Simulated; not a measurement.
Input (PBE0/def2-SVP):

Input:
```yaml
crystal:
  periodic: [false, false, false]
  atoms:
    - {symbol: C, position_ang: [0.01220741, -0.07367186, -1.09843497]}
    - {symbol: Cl, position_ang: [-0.00676974, 0.02757824, 0.64005061]}
    - {symbol: H, position_ang: [-0.00895604, 1.00453448, -1.40635815]}
    - {symbol: H, position_ang: [0.96129142, -0.49472735, -1.43294956]}
    - {symbol: H, position_ang: [-0.91049423, -0.53660614, -1.45094277]}
basis:
  gaussian:
    orbitals: def2-SVP
hamiltonian:
  xc: {name: PBE0}
total_charge: 1
magnetization: {spin_polarized: true, initial_magnetization: 1}
```

End of the output:

```
integrals: 0.01 GiB planned
462 factors; integrals over basis functions are off by at most 1.4e-3 eV
mean field: 0.14 GiB planned
mean field evaluation 1: about -13581.7252 eV, gradient 3.4e1 eV
mean field evaluation 2: about -13576.0753 eV, gradient 4.3e1 eV
mean field evaluation 4: about -13587.0507 eV, gradient 1.1e0 eV
mean field evaluation 8: about -13587.1766 eV, gradient 4.3e-2 eV
mean field evaluation 16: about -13587.1766 eV, gradient 5.9e-5 eV
mean field -13587.17660201 eV, -499.3195304047 hartree, gradient 8.8e-6 eV, S^2 0.752825; 1 other end points of the search recorded, 0 dependent functions left out
reference -13587.17661725 eV, -499.3195309647 hartree; 13, 12 occupied and 34, 35 virtual orbitals, 462 factors
Total energy: -13587.17661725 eV, -499.3195309647 hartree
```
